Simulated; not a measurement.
Results of PBE (PAW) for fcc Ni.

Settings: plane-wave cutoff 520 eV, 32×32×32 k mesh, Fermi–Dirac smearing of 0.0325 eV width, spin-polarised with parallel moments, scalar-relativistic PAW data made under PBE.

Computed at the level's own relaxed cell.

Hill averages of the elastic tensor: K = 198.7 GPa, G = 98.6 GPa. Volume 10.893 Å³/atom, mean atomic mass 58.693 u.

Q: Work out the density, the sound velocities of a polycrystal and the elastic Debye temperature at this level.

A: ρ = 1.66054 × 58.693/10.893 = 8.947 g/cm³. v_l = √[(K + 4G/3)/ρ] = 6.075 km/s and v_t = √(G/ρ) = 3.320 km/s. The mean follows from 3/v_m³ = 1/v_l³ + 2/v_t³: v_m = 3.702 km/s. Θ_D = (ħ/k_B) v_m (6π²/V)^(1/3) = 76.38 K Å s/km × 3.702 × 1.7583 Å⁻¹ = 497 K, counting all atoms of the cell.
